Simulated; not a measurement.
Constitutional and geometric isomers with formula C4H6. Gas-phase values, no solvent. One relaxed conformer stands for each flexible species; it need not be the lowest. Strings in code marks are SMILES.

Quantity: vertical ionisation energy (energy after one electron is removed minus that of the parent at the parent's geometry), in eV.

Case: `C1=CCC1`. Geometry of `C1C=CC1` (neutral, multiplicity 1, Å):

```xyz
10

C      0.3779     1.0678    -0.1469
C      1.1417    -0.0206    -0.0257
C     -0.0302    -0.9698     0.1257
C     -0.9280     0.3095    -0.0168
H      0.5948     2.1190    -0.2876
H      2.2116    -0.1850    -0.0311
H     -0.1529    -1.7065    -0.6713
H     -0.1092    -1.4799     1.0882
H     -1.5747     0.3195    -0.8969
H     -1.5310     0.5461     0.8625
```

**Question.** What vertical ionisation energy (energy after one electron is removed minus that of the parent at the parent's geometry) does frozen-core CCSD(T)/cc-pVTZ // B3LYP-D3(BJ)/def2-TZVP give?

**Answer.** 9.68 eV.
